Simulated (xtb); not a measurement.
# One shape, several levels: C2H2F3O (SMILES F[CH]OC(F)F)

We compute a comparison of 3 runs (GFN-FF, GFN2-xTB, GFN1-xTB) of C2H2F3O. 

Program for the calculation: xtb 6.7.1.

3 further runs of the same task are left out: 1 that didn't finish, 2 set aside as unsound or not needed.

### 1 The molecule

C2H2F3O: 8 atoms, total charge 0, spin state doublet. SMILES: `F[CH]OC(F)F`. Geometry: optimised at GFN2-xTB. This is one conformer, not always the lowest.

Bond lengths: F1–C2 1.345 Å, C2–O3 1.359 Å, O3–C4 1.367 Å, C4–F5 1.335 Å, C4–F6 1.351 Å, C2–H7 1.078 Å, C4–H8 1.104 Å. Angles: F1–C2–O3 115.8°, C2–O3–C4 118.6°, O3–C4–F5 107.8°, O3–C4–F6 110.4°, F5–C4–F6 106.6°, F1–C2–H7 114.5°, O3–C2–H7 113.9°, O3–C4–H8 114.6°, F5–C4–H8 109.1°, F6–C4–H8 108.0°.

### 2 Energy and forces at GFN-FF (run 1)

File coord:

```
$coord
     -0.189955270047     -3.422146613060      0.959871267195  f
      1.672248883299     -1.694797095418      1.067001730926  c
      1.343357169117      0.393314367497     -0.390519462558  o
     -1.031765897606      1.382414028661     -0.611897098606  c
     -1.136492629707      2.658434586779     -2.786552348851  f
     -1.468016732380      3.077182778187      1.247822064887  f
      3.553138648566     -2.473233867662      0.981618235437  h
     -2.568090560213     -0.029258629588     -0.572981968522  h
$end
```

On the command line:

```bash
$ xtb coord --gfnff --grad --uhf 1 > coord.out 2> xtb.err
```

Output:

```text
* xtb version 6.7.1
[...]
         ::                     SUMMARY                     ::
         :::::::::::::::::::::::::::::::::::::::::::::::::::::
         :: total energy              -1.079047909754 Eh    ::
         :: gradient norm              0.109673636261 Eh/a0 ::
         ::.................................................::
         :: bond energy               -1.066625038603 Eh    ::
         :: angle energy               0.008173533535 Eh    ::
         :: torsion energy             0.005777734886 Eh    ::
         :: repulsion energy           0.056435242790 Eh    ::
         :: electrostat energy        -0.080328139783 Eh    ::
         :: dispersion energy         -0.002317147529 Eh    ::
         :: HB energy                 -0.000012420892 Eh    ::
         :: XB energy                  0.000000000000 Eh    ::
         :: bonded atm energy         -0.000151674159 Eh    ::
         :: external energy            0.000000000000 Eh    ::
         :: add. restraining           0.000000000000 Eh    ::
         :: total charge               0.000000000000 e     ::
[...]
molecular dipole:
                 x           y           z       tot (Debye)
 q only:        0.290      -0.683       0.282       2.019
           -------------------------------------------------
          | TOTAL ENERGY               -1.079047909754 Eh   |
          | GRADIENT NORM               0.109673636261 Eh/α |
           -------------------------------------------------
########################################################################
[WARNING] Runtime exception occurred
-1- gfnff_setup: Could not read topology file.
########################################################################
[...]
```

Standard error:

```text
normal termination of xtb
```

Run time: 0.013 s. Hardware: 1 thread of AMD EPYC 9R45 (Zen 5), shared host.

### 3 The charge distribution at GFN2-xTB (GBSA chcl3) (run 2)

File xcontrol:

```
$chrg 0
$spin 1
$end
```

File coord:

```
$coord angs
    -0.1005200    -1.8109220     0.5079420  F
     0.8849160    -0.8968480     0.5646330  C
     0.7108740     0.2081330    -0.2066540  O
    -0.5459870     0.7315420    -0.3238020  C
    -0.6014060     1.4067830    -1.4745800  F
    -0.7768410     1.6283750     0.6603190  F
     1.8802400    -1.3087790     0.5194500  H
    -1.3589750    -0.0154830    -0.3032090  H
$end
```

On the command line:

```bash
$ xtb coord --input xcontrol --gbsa chcl3 --ceh --gfn 2 --cma > out.txt
```

Output:

```text
* xtb version 6.7.1
[...]
      * Solvation model:               GBSA
        Solvent                        chcl3
[...]
        Solvent mass                       1.1938E+02 g/mol
[...]
          :  # basis functions                  26          :
[...]
          :  # electrons                        37          :
[...]
          :  Hamiltonian                  GFN2-xTB          :
[...]
          :  net charge                          0          :
          :  unpaired electrons                  1          :
[...]
         ::                     SUMMARY                     ::
         :::::::::::::::::::::::::::::::::::::::::::::::::::::
         :: total energy             -23.490408181123 Eh    ::
         :: total w/o Gsasa/hb       -23.490338097471 Eh    ::
         :: gradient norm              0.008468422244 Eh/a0 ::
         :: HOMO-LUMO gap              9.967129203341 eV    ::
         ::.................................................::
         :: SCC energy               -23.575961121145 Eh    ::
         :: -> isotropic ES            0.053121843855 Eh    ::
         :: -> anisotropic ES          0.001557502499 Eh    ::
         :: -> anisotropic XC         -0.017374067536 Eh    ::
         :: -> dispersion             -0.003290395655 Eh    ::
         :: -> Gsolv                  -0.004125182128 Eh    ::
         ::    -> Gelec               -0.004055098477 Eh    ::
         ::    -> Gsasa               -0.004176878426 Eh    ::
         ::    -> Ghb                  0.000000000000 Eh    ::
         ::    -> Gshift               0.004106794775 Eh    ::
[...]
          | TOTAL ENERGY              -23.490408181123 Eh   |
          | GRADIENT NORM               0.008468422244 Eh/α |
          | HOMO-LUMO GAP               9.967129203341 eV   |
           -------------------------------------------------
[...]
```

Standard error:

```text
normal termination of xtb
```

It took 0.025 s on 1 thread of AMD EPYC 9R45 (Zen 5), shared host.

Atomic charges (e):

```
atom  Mulliken     Ceh
  F1    -0.197  -0.061
  C2    +0.184  +0.008
  O3    -0.223  -0.067
  C4    +0.446  +0.256
  F5    -0.204  -0.078
  F6    -0.221  -0.117
  H7    +0.122  +0.046
  H8    +0.092  +0.013
```

### 4 Energy and one-electron properties at GFN1-xTB (run 3)

File geo.gen:

```
8 C
 F C O H
   1  1     -0.10052000     -1.81092200      0.50794200
   2  2      0.88491600     -0.89684800      0.56463300
   3  3      0.71087400      0.20813300     -0.20665400
   4  2     -0.54598700      0.73154200     -0.32380200
   5  1     -0.60140600      1.40678300     -1.47458000
   6  1     -0.77684100      1.62837500      0.66031900
   7  4      1.88024000     -1.30877900      0.51945000
   8  4     -1.35897500     -0.01548300     -0.30320900
```

On the command line:

```bash
$ xtb geo.gen -u 1 --gfn 1 --lmo --wbo | tee xtb.out
```

Output:

```text
* xtb version 6.7.1
[...]
          :  # basis functions                  28          :
[...]
          :  # electrons                        37          :
[...]
          :  Hamiltonian                  GFN1-xTB          :
[...]
          :  net charge                          0          :
          :  unpaired electrons                  1          :
[...]
   *** convergence criteria satisfied after 9 iterations ***
[...]
         ::                     SUMMARY                     ::
         :::::::::::::::::::::::::::::::::::::::::::::::::::::
         :: total energy             -25.362748383472 Eh    ::
         :: gradient norm              0.016904514378 Eh/a0 ::
         :: HOMO-LUMO gap              6.360594764735 eV    ::
         ::.................................................::
         :: SCC energy               -25.443323919285 Eh    ::
         :: -> electrostatic           0.086523562202 Eh    ::
         :: repulsion energy           0.082308044151 Eh    ::
         :: dispersion energy         -0.001732508338 Eh    ::
         :: halogen bond corr.         0.000000000000 Eh    ::
         :: add. restraining           0.000000000000 Eh    ::
         :: total charge              -0.000000000000 e     ::
         :::::::::::::::::::::::::::::::::::::::::::::::::::::
[...]
        19        1.0000           -0.3763052             -10.2398 (HOMO)
        20                         -0.1425576              -3.8792 (LUMO)
[...]
          | TOTAL ENERGY              -25.362748383472 Eh   |
          | GRADIENT NORM               0.016904514378 Eh/α |
          | HOMO-LUMO GAP               6.360594764735 eV   |
           -------------------------------------------------
[...]
```

Standard error:

```text
normal termination of xtb
```

It also wrote xtblmoinfo:

```text
8
 9       -0.1899552700       -3.4221466130        0.9598712672 -0.2419765775E+00
 6        1.6722488833       -1.6947970954        1.0670017309  0.3578979003E+00
 8        1.3433571691        0.3933143675       -0.3905194626 -0.3784844820E+00
 6       -1.0317658976        1.3824140287       -0.6118970986  0.6342186599E+00
 9       -1.1364926297        2.6584345868       -2.7865523488 -0.2420955360E+00
 9       -1.4680167324        3.0771827782        1.2478220649 -0.2594229759E+00
 1        3.5531386486       -2.4732338677        0.9816182354  0.6257209485E-01
 1       -2.5680905602       -0.0292586296       -0.5729819685  0.6729091627E-01
   19    0.79370328   -0.14255763   -0.37630519  -25.44332392
 1        0.3828572035        0.7432322502       -0.4231854677
 1        1.4077621698       -0.4398475587        0.1296575218
 1       -1.0964531898        2.1810591221       -1.9839923382
 1       -1.3087722063        2.4561200142        0.5741018057
 1        0.4758246839       -2.8256628513        0.9641508460
 2        1.6100810766        0.7428461313       -0.1512452215
 2       -1.4820685387        2.4898169041       -3.0152509212
 2       -0.3294063509       -3.4937694073        1.3887778521
 2        1.4747091532        0.3268458247       -0.9004675746
 2       -0.7429701090        2.5968773365       -2.9910004139
 2       -0.0341083035       -3.8070256710        0.7625799179
 2       -0.5209433436       -3.2387800217        0.7123092413
 2       -1.2009835243        3.0814216137       -2.6680932045
 2       -1.8435451984        2.9474141598        1.4561001062
 2       -1.1084041595        3.0707445145        1.5152152777
 2       -1.5155304670        3.4672143459        1.0401805639
 1       -2.0274727345        0.4589995444       -0.5839632154
 1        2.8929822445       -2.2240629196        0.9386096597
 2        1.6264308691       -1.4819706678        1.6649415493
  0.099428  0.748479  0.113715  0.004135  0.002036  0.009847  0.021038  0.001322
  0.004665  0.023855  0.001095  0.027602  0.001853  0.002265  0.388548  0.550116
```

It took 0.025 s on 1 thread of AMD EPYC 9R45 (Zen 5), shared host.

Atomic charges (e):

| atom | Mulliken | CM5 |
| --- | --- | --- |
| F1 | -0.242 | -0.266 |
| C2 | +0.358 | +0.352 |
| O3 | -0.378 | -0.455 |
| C4 | +0.634 | +0.651 |
| F5 | -0.242 | -0.264 |
| F6 | -0.259 | -0.281 |
| H7 | +0.063 | +0.128 |
| H8 | +0.067 | +0.137 |

### 5 Overview of the runs

```csv
run,level,task,energy (Eh),dipole moment (D),dispersion energy (kJ/mol),wall time
1,GFN-FF,gradient,-1.079048,2.02,-6.08,0.013 s
2,GFN2-xTB (GBSA chcl3),properties,-23.490408,2.07,-8.64,0.025 s
3,GFN1-xTB,properties,-25.362748,2.02,-4.55,0.025 s
```

### 6 What came out

| quantity | value |
| --- | --- |
| run 3: total energy | -25.36275 Eh |
| run 3: dipole moment | 2.02 D |
| run 3: HOMO energy (partly filled) | -10.24 eV |
| run 3: LUMO energy | -3.88 eV |
| run 3: dispersion energy | -4.55 kJ/mol |

In words: The dipole moment (its size) runs from 2.02 D (GFN1-xTB) to 2.07 D (GFN2-xTB). The two ends differ in method and solvent. Force-field and semi-empirical energies have zeros of their own, so their totals don't compare. All runs together took 0.063 s, the longest 0.025 s.
